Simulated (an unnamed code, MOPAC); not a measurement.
Process, species as SMILES: ClCCl → Cl[CH]Cl + H atom (the C-H bond breaks)

Wanted: bond dissociation energy (enthalpy at 298 K), in kcal/mol. Conventions: dispersion terms only where a functional's name holds one; frozen cores in correlated levels; open shells spin-unrestricted; non-relativistic; LANL2DZ with its own core potentials from Na on; no spin-orbit coupling. CBS marks a two-point X^-3 extrapolation of the correlation energy; Hartree-Fock from the larger set. The bracket is a focal-point correction in the basis named. Ab initio and DFT rows: single points at B3LYP-D3(BJ) geometries (unnamed code), with unscaled harmonic terms from B3LYP/6-31G* at its own minima. Semi-empirical rows: MOPAC heats of formation at their own minima for 298 K.

```json
[
 {"species": "ClCCl", "coefficient": "-1", "E at B3LYP/LANL2DZ (unnamed code), Eh": "-69.17577", "E at B3LYP/def2-TZVPD (unnamed code), Eh": "-959.77913", "H(298 K) - E, kcal/mol": "21.42", "heat of formation at MNDO (MOPAC), kcal/mol": "-28.05"},
 {"species": "Cl[CH]Cl", "coefficient": "+1", "E at B3LYP/LANL2DZ (unnamed code), Eh": "-68.50298", "E at B3LYP/def2-TZVPD (unnamed code), Eh": "-959.11819", "H(298 K) - E, kcal/mol": "12.79", "heat of formation at MNDO (MOPAC), kcal/mol": "2.07"},
 {"species": "H atom", "coefficient": "+1", "E at B3LYP/LANL2DZ (unnamed code), Eh": "-0.49891", "E at B3LYP/def2-TZVPD (unnamed code), Eh": "-0.50215", "H(298 K) - E, kcal/mol": "1.48", "heat of formation at MNDO (MOPAC), kcal/mol": "52.10"}
]
```

Coupled cluster (unnamed code) is a level with limits of its own, used here on species with T1 under 0.025 (0.045 for open shells) and stable references: RI-MP2/CBS(aug-cc-pV(T+d)Z,aug-cc-pV(Q+d)Z)+[CCSD(T)-MP2]/aug-cc-pV(T+d)Z. Value to compare with, RI-MP2/CBS(aug-cc-pV(T+d)Z,aug-cc-pV(Q+d)Z)+[CCSD(T)-MP2]/aug-cc-pV(T+d)Z (unnamed code): 96.6 kcal/mol. 1 Eh = 627.5095 kcal/mol.

Task: Compute it at each level from the table, and compare with RI-MP2/CBS(aug-cc-pV(T+d)Z,aug-cc-pV(Q+d)Z)+[CCSD(T)-MP2]/aug-cc-pV(T+d)Z (unnamed code).

Result: 
- B3LYP/LANL2DZ: the sum of coefficient times E is 0.17388 Eh, or 109.11 kcal/mol; the thermal terms add -7.15. Result: 102.0 kcal/mol. Its difference against RI-MP2/CBS(aug-cc-pV(T+d)Z,aug-cc-pV(Q+d)Z)+[CCSD(T)-MP2]/aug-cc-pV(T+d)Z (unnamed code) is 5.4 kcal/mol.
- B3LYP/def2-TZVPD: the sum of coefficient times E is 0.15879 Eh, or 99.64 kcal/mol; the thermal terms add -7.15. Result: 92.5 kcal/mol. Its difference against RI-MP2/CBS(aug-cc-pV(T+d)Z,aug-cc-pV(Q+d)Z)+[CCSD(T)-MP2]/aug-cc-pV(T+d)Z (unnamed code) is -4.1 kcal/mol.
- MNDO: the sum of coefficient times heat of formation is 82.22 kcal/mol; it needs no thermal term. Its difference against RI-MP2/CBS(aug-cc-pV(T+d)Z,aug-cc-pV(Q+d)Z)+[CCSD(T)-MP2]/aug-cc-pV(T+d)Z (unnamed code) is -14.4 kcal/mol.
